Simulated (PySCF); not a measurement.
# SN: changing the method, part 2 of 4

PySCF 2.14.0; each run moves one setting of the base script, with the edits that it forces. The steps go on from the part before.

**4. Geometry optimisation**

Run 2 changes step after the SCF: eomip → optimize.

Input file input.py:

```python
from pyscf import gto, scf
from pyscf.geomopt.geometric_solver import optimize

mol = gto.M(
    atom='S 0 0 0; N 0 0 1.476',
    basis='pcseg-1',
    charge=0,
    spin=1,
    verbose=4,
)
mf = scf.UHF(mol)
mf = mf.newton()
mf.kernel()
mol_eq = optimize(mf, maxsteps=30)
print('optimised geometry (angstrom)')
print(mol_eq.tostring('raw'))
print('orbital energies (hartree):', [e[max(0, n-3):n+3].round(4) for e, n in zip(mf.mo_energy, mol.nelec)])
```

The run is started by

```bash
$ OMP_NUM_THREADS=1 python input.py
```

Standard output:

```text
[... 62 set-up lines left out, the same as in an earlier log ...]
macro= 0  E= -451.864721278901  delta_E= -0.037165  |g|= 0.0339646  4 KF 17 JK
macro= 1  E= -451.86525538723  delta_E= -0.000534108  |g|= 0.00210742  3 KF 12 JK
macro= 2  E= -451.865256202764  delta_E= -8.15534e-07  |g|= 7.16821e-05  2 KF 10 JK
macro= 3  E= -451.865256202763  delta_E= 4.54747e-13  |g|= 4.52111e-06  1 KF 2 JK
Canonicalize SCF orbitals
macro X = 4  E=-451.865256202763  |g|= 4.52111e-06  total 11 KF 46 JK
converged SCF energy = -451.865256202763  <S^2> = 1.0946511  2S+1 = 2.3191818
Create scanner for <class 'pyscf.grad.uhf.Gradients'>
Create scanner for <class 'pyscf.soscf.newton_ah.SecondOrderUHF'>
input.py

Current date and time:

#|     Arguments passed to driver run_optimizer():      |#
logIni                    <dir>
maxiter                   30
----------------------------------------------------------
Custom engine selected.
Bonds will be generated from interatomic distances less than 1.20 times sum of covalent radii
6 internal coordinates being used (instead of 6 Cartesians)
Internal coordinate system (atoms numbered from 1):
Distance 1-2
Translation-X 1-2
Translation-Y 1-2
Translation-Z 1-2
Rotation-A 1-2
Rotation-B 1-2
Rotation-C 1-2
> ===== Optimization Info: ====
> Job type: Energy minimization
> Maximum number of optimization cycles: 30
> Initial / maximum trust radius (Angstrom): 0.100 / 0.300
> Convergence Criteria:
> Will converge when all 5 criteria are reached:
>  |Delta-E| < 1.00e-06
>  RMS-Grad  < 3.00e-04
>  Max-Grad  < 4.50e-04
>  RMS-Disp  < 1.20e-03
>  Max-Disp  < 1.80e-03
> === End Optimization Info ===

Geometry optimization cycle 1
Cartesian coordinates (Angstrom)
 Atom        New coordinates             dX        dY        dZ
   S   0.000000   0.000000   0.000000    0.000000  0.000000  0.000000
   N   0.000000   0.000000   1.476000    0.000000  0.000000  0.000000

WARN: Mole.unit (angstrom) is changed to Bohr

New geometry
   1 S      0.000000000000   0.000000000000   0.000000000000 AA    0.000000000000   0.000000000000   0.000000000000 Bohr
   2 N      0.000000000000   0.000000000000   1.476000000000 AA    0.000000000000   0.000000000000   2.789235759858 Bohr

******** <class 'pyscf.scf.hf.SecondOrderUHF_Scanner'> ********
method = SecondOrderUHF_Scanner
initial guess = minao
damping factor = 0
level_shift factor = 0
DIIS = <class 'pyscf.scf.diis.CDIIS'>
diis_start_cycle = 1
diis_space = 8
diis_damp = 0
SCF conv_tol = 1e-09
SCF conv_tol_grad = None
SCF max_cycles = 50
direct_scf = True
direct_scf_tol = 1e-13
number electrons alpha = 12  beta = 11
******** <class 'pyscf.scf.uhf.UHF'> Newton solver flags ********
SCF tol = 1e-09
conv_tol_grad = None
max. SCF cycles = 50
direct_scf = True
direct_scf_tol = 1e-13
max_cycle_inner = 12
max_stepsize = 0.05
ah_start_tol = 1e+09
ah_level_shift = 0
ah_conv_tol = 1e-12
ah_lindep = 1e-14
ah_start_cycle = 1
ah_max_cycle = 40
ah_grad_trust_region = 2.5
kf_interval = 4
kf_trust_region = 5
canonicalization = True
Set conv_tol_grad to 3.16228e-05
[... the frontier-level lines of each cycle are left out ...]
Initial guess E= -451.86525620277  |g|= 8.47147e-07
macro= 0  E= -451.86525620277  delta_E= -4.54747e-13  |g|= 8.47147e-07  1 KF 2 JK
Canonicalize SCF orbitals
macro X = 1  E=-451.86525620277  |g|= 8.47147e-07  total 2 KF 4 JK
converged SCF energy = -451.86525620277  <S^2> = 1.0946508  2S+1 = 2.3191816

******** <class 'pyscf.grad.rhf.Gradients_Scanner'> for <class 'pyscf.scf.hf.SecondOrderUHF_Scanner'> ********
unit = Eh/Bohr
--------------- SecondOrderUHF_Scanner gradients ---------------
         x                y                z
0 S     0.0000000000    -0.0000000000     0.0540466190
1 N    -0.0000000000     0.0000000000    -0.0540466190
----------------------------------------------
cycle 1: E = -451.865256203  dE = -451.865  norm(grad) = 0.0764335
Step    0 : Gradient = 5.405e-02/5.405e-02 (rms/max) Energy = -451.8652562028
Hessian Eigenvalues: 5.00000e-02 5.00000e-02 5.00000e-02 ... 5.00000e-02 5.00000e-02 8.52073e-01

Geometry optimization cycle 2
Cartesian coordinates (Angstrom)
 Atom        New coordinates             dX        dY        dZ
   S  -0.000000   0.000000  -0.016783   -0.000000  0.000000 -0.016783
   N   0.000000  -0.000000   1.492783    0.000000 -0.000000  0.016783
New geometry
   1 S     -0.000000000000   0.000000000000  -0.016782738756 AA   -0.000000000000   0.000000000000  -0.031714779869 Bohr
   2 N      0.000000000000  -0.000000000000   1.492782738756 AA    0.000000000000  -0.000000000000   2.820950539726 Bohr

******** <class 'pyscf.scf.hf.SecondOrderUHF_Scanner'> ********
method = SecondOrderUHF_Scanner
initial guess = minao
damping factor = 0
level_shift factor = 0
DIIS = <class 'pyscf.scf.diis.CDIIS'>
diis_start_cycle = 1
diis_space = 8
diis_damp = 0
SCF conv_tol = 1e-09
SCF conv_tol_grad = None
SCF max_cycles = 50
direct_scf = True
direct_scf_tol = 1e-13
number electrons alpha = 12  beta = 11
******** <class 'pyscf.scf.uhf.UHF'> Newton solver flags ********
SCF tol = 1e-09
conv_tol_grad = None
max. SCF cycles = 50
direct_scf = True
direct_scf_tol = 1e-13
max_cycle_inner = 12
max_stepsize = 0.05
ah_start_tol = 1e+09
ah_level_shift = 0
ah_conv_tol = 1e-12
ah_lindep = 1e-14
ah_start_cycle = 1
ah_max_cycle = 40
ah_grad_trust_region = 2.5
kf_interval = 4
kf_trust_region = 5
canonicalization = True
Set conv_tol_grad to 3.16228e-05
Initial guess E= -451.867319523823  |g|= 0.0124081
macro= 0  E= -451.867766076002  delta_E= -0.000446552  |g|= 0.00195202  3 KF 11 JK
macro= 1  E= -451.867767444256  delta_E= -1.36825e-06  |g|= 6.88633e-05  2 KF 7 JK
macro= 2  E= -451.867767444256  delta_E= -1.13687e-13  |g|= 8.14759e-06  1 KF 2 JK
Canonicalize SCF orbitals
macro X = 3  E=-451.867767444256  |g|= 8.14759e-06  total 7 KF 24 JK
converged SCF energy = -451.867767444256  <S^2> = 1.1809895  2S+1 = 2.3924795

******** <class 'pyscf.grad.rhf.Gradients_Scanner'> for <class 'pyscf.scf.hf.SecondOrderUHF_Scanner'> ********
unit = Eh/Bohr
--------------- SecondOrderUHF_Scanner gradients ---------------
         x                y                z
0 S     0.0000000000    -0.0000000000     0.0262099660
1 N    -0.0000000000     0.0000000000    -0.0262099660
----------------------------------------------
cycle 2: E = -451.867767444  dE = -0.00251124  norm(grad) = 0.0370665
Step    1 : Displace = 1.678e-02/1.678e-02 (rms/max) Trust = 1.000e-01 (=) Grad = 2.621e-02/2.621e-02 (rms/max) E (change) = -451.8677674443 (-2.511e-03) Quality = 1.465
Hessian Eigenvalues: 5.00000e-02 5.00000e-02 5.00000e-02 ... 5.00000e-02 5.00000e-02 4.38859e-01

Geometry optimization cycle 3
Cartesian coordinates (Angstrom)
 Atom        New coordinates             dX        dY        dZ
   S  -0.000000   0.000000  -0.032585   -0.000000  0.000000 -0.015802
   N   0.000000  -0.000000   1.508585    0.000000 -0.000000  0.015802
New geometry
   1 S     -0.000000000000   0.000000000000  -0.032584746702 AA   -0.000000000000   0.000000000000  -0.061576247104 Bohr
   2 N      0.000000000000  -0.000000000000   1.508584746701 AA    0.000000000000  -0.000000000000   2.850812006961 Bohr

******** <class 'pyscf.scf.hf.SecondOrderUHF_Scanner'> ********
method = SecondOrderUHF_Scanner
initial guess = minao
damping factor = 0
level_shift factor = 0
DIIS = <class 'pyscf.scf.diis.CDIIS'>
diis_start_cycle = 1
diis_space = 8
diis_damp = 0
SCF conv_tol = 1e-09
SCF conv_tol_grad = None
SCF max_cycles = 50
direct_scf = True
direct_scf_tol = 1e-13
number electrons alpha = 12  beta = 11
******** <class 'pyscf.scf.uhf.UHF'> Newton solver flags ********
SCF tol = 1e-09
conv_tol_grad = None
max. SCF cycles = 50
direct_scf = True
direct_scf_tol = 1e-13
max_cycle_inner = 12
max_stepsize = 0.05
ah_start_tol = 1e+09
ah_level_shift = 0
ah_conv_tol = 1e-12
ah_lindep = 1e-14
ah_start_cycle = 1
ah_max_cycle = 40
ah_grad_trust_region = 2.5
kf_interval = 4
kf_trust_region = 5
canonicalization = True
Set conv_tol_grad to 3.16228e-05
Initial guess E= -451.868343973623  |g|= 0.0114075
macro= 0  E= -451.868684042025  delta_E= -0.000340068  |g|= 0.00112152  3 KF 11 JK
macro= 1  E= -451.868684206383  delta_E= -1.64359e-07  |g|= 2.00085e-05  2 KF 7 JK
macro= 2  E= -451.868684206384  delta_E= -3.41061e-13  |g|= 3.08369e-06  1 KF 2 JK
Canonicalize SCF orbitals
macro X = 3  E=-451.868684206384  |g|= 3.08369e-06  total 7 KF 24 JK
converged SCF energy = -451.868684206384  <S^2> = 1.2537485  2S+1 = 2.4525485

******** <class 'pyscf.grad.rhf.Gradients_Scanner'> for <class 'pyscf.scf.hf.SecondOrderUHF_Scanner'> ********
unit = Eh/Bohr
--------------- SecondOrderUHF_Scanner gradients ---------------
         x                y                z
0 S    -0.0000000000    -0.0000000000     0.0052388885
1 N     0.0000000000     0.0000000000    -0.0052388885
----------------------------------------------
cycle 3: E = -451.868684206  dE = -0.000916762  norm(grad) = 0.00740891
Step    2 : Displace = 1.580e-02/1.580e-02 (rms/max) Trust = 1.414e-01 (+) Grad = 5.239e-03/5.239e-03 (rms/max) E (change) = -451.8686842064 (-9.168e-04) Quality = 1.171
Hessian Eigenvalues: 5.00000e-02 5.00000e-02 5.00000e-02 ... 5.00000e-02 5.00000e-02 3.51139e-01

Geometry optimization cycle 4
Cartesian coordinates (Angstrom)
 Atom        New coordinates             dX        dY        dZ
   S  -0.000000   0.000000  -0.036532    0.000000  0.000000 -0.003948
   N   0.000000  -0.000000   1.512532   -0.000000 -0.000000  0.003948
New geometry
   1 S     -0.000000000000   0.000000000000  -0.036532324414 AA   -0.000000000000   0.000000000000  -0.069036087837 Bohr
   2 N      0.000000000000  -0.000000000000   1.512532324414 AA    0.000000000000  -0.000000000000   2.858271847694 Bohr

******** <class 'pyscf.scf.hf.SecondOrderUHF_Scanner'> ********
method = SecondOrderUHF_Scanner
initial guess = minao
damping factor = 0
level_shift factor = 0
DIIS = <class 'pyscf.scf.diis.CDIIS'>
diis_start_cycle = 1
diis_space = 8
diis_damp = 0
SCF conv_tol = 1e-09
SCF conv_tol_grad = None
SCF max_cycles = 50
direct_scf = True
direct_scf_tol = 1e-13
number electrons alpha = 12  beta = 11
******** <class 'pyscf.scf.uhf.UHF'> Newton solver flags ********
SCF tol = 1e-09
conv_tol_grad = None
max. SCF cycles = 50
direct_scf = True
direct_scf_tol = 1e-13
max_cycle_inner = 12
max_stepsize = 0.05
ah_start_tol = 1e+09
ah_level_shift = 0
ah_conv_tol = 1e-12
ah_lindep = 1e-14
ah_start_cycle = 1
ah_max_cycle = 40
ah_grad_trust_region = 2.5
kf_interval = 4
kf_trust_region = 5
canonicalization = True
Set conv_tol_grad to 3.16228e-05
Initial guess E= -451.868709161494  |g|= 0.00276643
macro= 0  E= -451.868727926661  delta_E= -1.87652e-05  |g|= 0.000150979  2 KF 9 JK
macro= 1  E= -451.868727926661  delta_E= 0  |g|= 7.26652e-06  1 KF 2 JK
Canonicalize SCF orbitals
macro X = 2  E=-451.868727926661  |g|= 7.26652e-06  total 4 KF 14 JK
converged SCF energy = -451.868727926661  <S^2> = 1.2706487  2S+1 = 2.4662917

******** <class 'pyscf.grad.rhf.Gradients_Scanner'> for <class 'pyscf.scf.hf.SecondOrderUHF_Scanner'> ********
unit = Eh/Bohr
--------------- SecondOrderUHF_Scanner gradients ---------------
         x                y                z
0 S    -0.0000000000    -0.0000000000     0.0006620914
1 N     0.0000000000     0.0000000000    -0.0006620914
----------------------------------------------
cycle 4: E = -451.868727927  dE = -4.37203e-05  norm(grad) = 0.000936339
Step    3 : Displace = 3.948e-03/3.948e-03 (rms/max) Trust = 2.000e-01 (+) Grad = 6.621e-04/6.621e-04 (rms/max) E (change) = -451.8687279267 (-4.372e-05) Quality = 1.119
Hessian Eigenvalues: 5.00000e-02 5.00000e-02 5.00000e-02 ... 5.00000e-02 5.00000e-02 3.06762e-01

Geometry optimization cycle 5
Cartesian coordinates (Angstrom)
 Atom        New coordinates             dX        dY        dZ
   S  -0.000000   0.000000  -0.037103    0.000000  0.000000 -0.000571
   N   0.000000  -0.000000   1.513103   -0.000000 -0.000000  0.000571
New geometry
   1 S     -0.000000000000   0.000000000000  -0.037103391278 AA   -0.000000000000   0.000000000000  -0.070115247808 Bohr
   2 N      0.000000000000  -0.000000000000   1.513103391278 AA    0.000000000000  -0.000000000000   2.859351007665 Bohr

******** <class 'pyscf.scf.hf.SecondOrderUHF_Scanner'> ********
method = SecondOrderUHF_Scanner
initial guess = minao
damping factor = 0
level_shift factor = 0
DIIS = <class 'pyscf.scf.diis.CDIIS'>
diis_start_cycle = 1
diis_space = 8
diis_damp = 0
SCF conv_tol = 1e-09
SCF conv_tol_grad = None
SCF max_cycles = 50
direct_scf = True
direct_scf_tol = 1e-13
number electrons alpha = 12  beta = 11
******** <class 'pyscf.scf.uhf.UHF'> Newton solver flags ********
SCF tol = 1e-09
conv_tol_grad = None
max. SCF cycles = 50
direct_scf = True
direct_scf_tol = 1e-13
max_cycle_inner = 12
max_stepsize = 0.05
ah_start_tol = 1e+09
ah_level_shift = 0
ah_conv_tol = 1e-12
ah_lindep = 1e-14
ah_start_cycle = 1
ah_max_cycle = 40
ah_grad_trust_region = 2.5
kf_interval = 4
kf_trust_region = 5
canonicalization = True
Set conv_tol_grad to 3.16228e-05
Initial guess E= -451.868728280023  |g|= 0.000397352
macro= 0  E= -451.868728663565  delta_E= -3.83542e-07  |g|= 1.95854e-05  2 KF 8 JK
macro= 1  E= -451.868728663565  delta_E= 5.68434e-14  |g|= 4.93302e-06  1 KF 2 JK
Canonicalize SCF orbitals
macro X = 2  E=-451.868728663565  |g|= 4.93302e-06  total 4 KF 13 JK
converged SCF energy = -451.868728663565  <S^2> = 1.2730655  2S+1 = 2.4682508

******** <class 'pyscf.grad.rhf.Gradients_Scanner'> for <class 'pyscf.scf.hf.SecondOrderUHF_Scanner'> ********
unit = Eh/Bohr
--------------- SecondOrderUHF_Scanner gradients ---------------
         x                y                z
0 S    -0.0000000000    -0.0000000000     0.0000208355
1 N     0.0000000000     0.0000000000    -0.0000208355
----------------------------------------------
cycle 5: E = -451.868728664  dE = -7.36904e-07  norm(grad) = 2.94659e-05
Step    4 : Displace = 5.711e-04/5.711e-04 (rms/max) Trust = 2.828e-01 (+) Grad = 2.084e-05/2.084e-05 (rms/max) E (change) = -451.8687286636 (-7.369e-07) Quality = 1.031
Hessian Eigenvalues: 5.00000e-02 5.00000e-02 5.00000e-02 ... 5.00000e-02 5.00000e-02 3.06762e-01
Converged! =D

    #| If this code has benefited your research, please support us by citing: |#
    #| Wang, L.-P.; Song, C.C. (2016) "Geometry optimization made simple with |#
    #| translation and rotation coordinates", J. Chem, Phys. 144, 214108.     |#
    #|                                     |#
optimised geometry (angstrom)
S          -0.00000000        0.00000000       -0.03710339
N           0.00000000       -0.00000000        1.51310339
orbital energies (hartree): [array([-0.5716, -0.5552, -0.3557,  0.0122,  0.1823,  0.4073]), array([-0.5253, -0.5084, -0.4623,  0.085 ,  0.1061,  0.1864])]
```

Run time: 5 s. Hardware: 1 thread of Intel Xeon Platinum 8175M at 2.50GHz, shared host.

Outcome: at the starting geometry E(SCF) = -451.865256 Eh (no change), 4 macro-iterations, ⟨S²⟩ = 1.095, optimised bond 1.550 Å in 5 steps; the optimisation lowers the energy by 0.094 eV.

Along the way:

| step | energy from step 1 (hartree) |
| --- | --- |
| 1 | 0.000000 |
| 2 | -0.002511 |
| 3 | -0.003428 |
| 4 | -0.003472 |
| 5 | -0.003472 |

The bond:

| bond | before (Å) | after (Å) | change (Å) |
| --- | --- | --- | --- |
| S1–N2 | 1.476 | 1.550 | +0.074 |

**5. Number of roots 10**

Run 3 changes number of roots: 5 → 10.

Input file input.py:

```python
from pyscf import gto, scf, cc

mol = gto.M(
    atom='S 0 0 0; N 0 0 1.476',
    basis='pcseg-1',
    charge=0,
    spin=1,
    verbose=4,
)
mf = scf.UHF(mol)
mf = mf.newton()
mf.kernel()
mycc = cc.CCSD(mf)
mycc.kernel()
e = mycc.ipccsd(nroots=10)[0]
print('roots (eV) =', (e*27.211386).round(3))
mf.dip_moment()
print('orbital energies (hartree):', [e[max(0, n-3):n+3].round(4) for e, n in zip(mf.mo_energy, mol.nelec)])
```

The run is started by

```bash
$ OMP_NUM_THREADS=1 python input.py
```

Standard output:

```text
[... 62 set-up lines left out, the same as in an earlier log ...]
macro= 0  E= -451.864721278901  delta_E= -0.037165  |g|= 0.0339646  4 KF 17 JK
macro= 1  E= -451.86525538723  delta_E= -0.000534108  |g|= 0.00210742  3 KF 12 JK
macro= 2  E= -451.865256202764  delta_E= -8.15534e-07  |g|= 7.16821e-05  2 KF 10 JK
macro= 3  E= -451.865256202763  delta_E= 4.54747e-13  |g|= 4.52111e-06  1 KF 2 JK
Canonicalize SCF orbitals
macro X = 4  E=-451.865256202763  |g|= 4.52111e-06  total 11 KF 46 JK
converged SCF energy = -451.865256202763  <S^2> = 1.0946511  2S+1 = 2.3191818

******** <class 'pyscf.cc.uccsd.UCCSD'> ********
CC2 = 0
CCSD nocc = (np.int64(12), np.int64(11)), nmo = (32, 32)
max_cycle = 50
direct = 0
conv_tol = 1e-07
conv_tol_normt = 1e-06
diis_space = 6
diis_start_cycle = 0
diis_start_energy_diff = 1e+09
Init t2, MP2 energy = -0.249857615023613
Init E_corr(UCCSD) = -0.249857615029154
cycle = 1  E_corr(UCCSD) = -0.260297908388278  dE = -0.0104402934  norm(t1,t2) = 0.111958
cycle = 2  E_corr(UCCSD) = -0.272742985993815  dE = -0.0124450776  norm(t1,t2) = 0.0550009
cycle = 3  E_corr(UCCSD) = -0.277121330834843  dE = -0.00437834484  norm(t1,t2) = 0.0466029
cycle = 4  E_corr(UCCSD) = -0.288897681842475  dE = -0.011776351  norm(t1,t2) = 0.0316933
cycle = 5  E_corr(UCCSD) = -0.287705760021261  dE = 0.00119192182  norm(t1,t2) = 0.0101653
cycle = 6  E_corr(UCCSD) = -0.288497274214587  dE = -0.000791514193  norm(t1,t2) = 0.00306436
cycle = 7  E_corr(UCCSD) = -0.288512978974668  dE = -1.57047601e-05  norm(t1,t2) = 0.00149995
cycle = 8  E_corr(UCCSD) = -0.288479533860697  dE = 3.3445114e-05  norm(t1,t2) = 0.000645509
cycle = 9  E_corr(UCCSD) = -0.288504533431092  dE = -2.49995704e-05  norm(t1,t2) = 0.000333555
cycle = 10  E_corr(UCCSD) = -0.288493118216905  dE = 1.14152142e-05  norm(t1,t2) = 0.000118076
cycle = 11  E_corr(UCCSD) = -0.288492053107479  dE = 1.06510943e-06  norm(t1,t2) = 4.58575e-05
cycle = 12  E_corr(UCCSD) = -0.288490632457222  dE = 1.42065026e-06  norm(t1,t2) = 1.63976e-05
cycle = 13  E_corr(UCCSD) = -0.288491527634871  dE = -8.95177649e-07  norm(t1,t2) = 5.42126e-06
cycle = 14  E_corr(UCCSD) = -0.288491754797184  dE = -2.27162313e-07  norm(t1,t2) = 1.59887e-06
cycle = 15  E_corr(UCCSD) = -0.288491769124692  dE = -1.43275085e-08  norm(t1,t2) = 5.51037e-07
UCCSD converged
E(UCCSD) = -452.1537479718879  E_corr = -0.2884917691246923

******** <class 'pyscf.cc.eom_uccsd.EOMIP'> ********
max_space = 20
max_cycle = 50
conv_tol = 1e-07
partition = None
EOM-CCSD root 0 E = 0.3063485644099308  qpwt = 0.92634  conv = True
EOM-CCSD root 1 E = 0.471724101255042  qpwt = 0.933549  conv = True
EOM-CCSD root 2 E = 0.4718643771636714  qpwt = 0.917157  conv = True
EOM-CCSD root 3 E = 0.4973801080103175  qpwt = 0.761812  conv = True
EOM-CCSD root 4 E = 0.5009986695665473  qpwt = 0.874267  conv = True
EOM-CCSD root 5 E = 0.5071349828871744  qpwt = 0.938636  conv = True
EOM-CCSD root 6 E = 0.522120597822388  qpwt = 0.917238  conv = True
EOM-CCSD root 7 E = 0.6002207073357536  qpwt = 0.0161192  conv = True
EOM-CCSD root 8 E = 0.6204579604974286  qpwt = 8.58138e-16  conv = True
EOM-CCSD root 9 E = 0.6274091547518788  qpwt = 0.0144775  conv = True
roots (eV) = [ 8.336 12.836 12.84  13.534 13.633 13.8   14.208 16.333 16.884 17.073]
Dipole moment(X, Y, Z, Debye):  0.00000,  0.00000, -1.67438
orbital energies (hartree): [array([-0.5716, -0.5552, -0.3557,  0.0122,  0.1823,  0.4073]), array([-0.5253, -0.5084, -0.4623,  0.085 ,  0.1061,  0.1864])]
```

Run time: 4.9 s. Hardware: 1 thread of Intel Xeon Platinum 8175M at 2.50GHz, shared host.

Result: E(SCF) = -451.865256 Eh (no change), 4 macro-iterations, E(CCSD) − E(SCF) = -0.28849 Eh, ⟨S²⟩ = 1.095, μ = 1.67 D, ionisation roots 8.336, 12.836, 12.840, 13.534, 13.633 eV.

(Continued in part 3 of 4.)
